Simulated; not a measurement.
`CC(C)CC(=O)O` + NH₃ → `CC(C)CN` + `O=CO`  (substitution at a C–C bond)

Isolated molecules relaxed with PBE0-D4/def2-TZVP; ΔE leaves out vibrations. CCSD(T)/CBS is the MP2 limit (def2-TZVPP, def2-QZVPP) plus CCSD(T) − MP2 in def2-TZVPP, frozen cores. This one scheme is used for every species. DFT in def2-TZVPP. Each species was taken in one conformer, which may not be the lowest.

`CC(C)CC(=O)O`:

Cartesian coordinates in Å:
```
C 1.436 1.098 0.846
C 0.600 0.065 0.108
C 0.337 -1.154 0.980
C -0.711 0.700 -0.367
C -1.574 -0.235 -1.160
O -2.684 -0.587 -0.869
O -0.956 -0.664 -2.278
H 1.655 1.962 0.214
H 2.387 0.669 1.171
H 0.913 1.457 1.738
H 1.151 -0.258 -0.781
H -0.238 -1.918 0.450
H -0.228 -0.877 1.875
H 1.276 -1.609 1.304
H -1.301 1.042 0.485
H -0.486 1.567 -0.997
H -1.577 -1.259 -2.720
```

NH₃:

```xyz
4

N    -0.197    0.185   -0.081
H    -0.316   -0.094    0.886
H    -0.223   -0.660   -0.639
H     0.736    0.569   -0.166
```

`CC(C)CN`:

Cartesian coordinates in Å:
```
C -1.258 0.187 -0.745
C 0.198 0.275 -0.317
C 1.102 -0.435 -1.313
C 0.416 -0.294 1.088
N -0.291 0.344 2.182
H -1.918 0.727 -0.061
H -1.404 0.612 -1.741
H -1.588 -0.857 -0.777
H 0.485 1.336 -0.287
H 0.996 -0.018 -2.317
H 0.853 -1.500 -1.370
H 2.154 -0.356 -1.025
H 1.487 -0.262 1.316
H 0.141 -1.356 1.083
H -1.293 0.260 2.066
H -0.078 1.334 2.217
```

`O=CO`:

Cartesian coordinates in Å:
```
O 0.673 0.496 1.041
C 0.008 -0.220 0.355
O -0.328 0.027 -0.914
H -0.421 -1.181 0.673
H 0.067 0.878 -1.156
```

```csv
level,ΔE (kJ/mol)
PBE-D4,59.4
r2SCAN-D4,65.6
ωB97X-V,63.6
B2PLYP,60.6
PBE,56.6
PBE0,60.1
CCSD/def2-TZVPP,63.8
MP2/CBS(def2),69.6
```

(1) What does CCSD(T)/CBS give? (Estimate.)

Largest T1 diagnostic among the species: 0.016.

Results:

(1) The program gave: +66.9 kJ/mol. The listed levels differ from it by -7.5, -1.3, -3.3, -6.3, -10.3, -6.8, -3.1, 2.7 kJ/mol.

From PBE to PBE0 (25 % exact exchange), in def2-TZVPP and without D4, ΔE moves by +3.5 kJ/mol. The D4 term adds +4.2 kJ/mol with B3LYP and +2.6 kJ/mol with PBE0; it sums over pairs of atoms, weighted by their polarisabilities, and B3LYP, whose exchange is more repulsive, gets the larger term.

B3LYP here is the variant with VWN-RPA as its local correlation; programs differ in this.

CCSD(T)/CBS has its own doubt, a few kJ/mol and more with outer-core shells, so smaller differences from it don't rank the levels.

Wall times of runs on species here (4 to 17 atoms): PBE-D4/def2-TZVPP single point (4 runs), 1.1 to 6.5 s each on 2 to 4 threads, plus one NVIDIA H100 GPU for one of the runs; wB97X-V/def2-TZVPP single point (4 runs), 1.9 to 9.5 s each on 2 to 4 threads, plus one NVIDIA H100 GPU for one of the runs; PBE0-D4/def2-TZVP relaxation (4 runs), 2.4 to 37 s each on 2 to 4 threads, plus one NVIDIA H100 GPU for one of the runs; CCSD(T)/def2-QZVPP single point (2 runs), 10 s to 8 min each on 2 threads. They ran on AMD EPYC or AMD EPYC 7R13 (where recorded). Some hosts and some GPUs were shared, so the times are rough. The program was a development build.
